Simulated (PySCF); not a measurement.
The same groups moved round the core (propene methyl). Gas-phase values, no solvent. One relaxed conformer stands for each flexible species; it need not be the lowest. Strings in code marks are SMILES.

Calculation: PBE-D3(BJ)/def2-TZVP // PBE0-D3(BJ)/def2-TZVP in PySCF. Delta-SCF ions had no search for a lower state. Excitations are Tamm–Dancoff values on a coarser integration grid. The basis has no diffuse functions, so Rydberg states are missing or too high.

| species | S1–T1 gap (TDA) (eV) | vertical ionisation energy (Delta-SCF) (eV) | HOMO–LUMO gap (eV) | T1 excitation (TDA) (eV) | LUMO (eV) | S1 oscillator strength |
|---|---|---|---|---|---|---|
| `C=C(C)C` | 2.01 | 9.20 | 5.46 | 4.46 | -0.47 | 0.003 |
| `C=CCC` (C–C–C–C torsion 120°) | 2.45 | 9.58 | 5.60 | 4.55 | -0.65 | 0.076 |
| `C(=C\C)/C` | 2.28 | 9.02 | 5.48 | 4.48 | -0.30 | 0.001 |
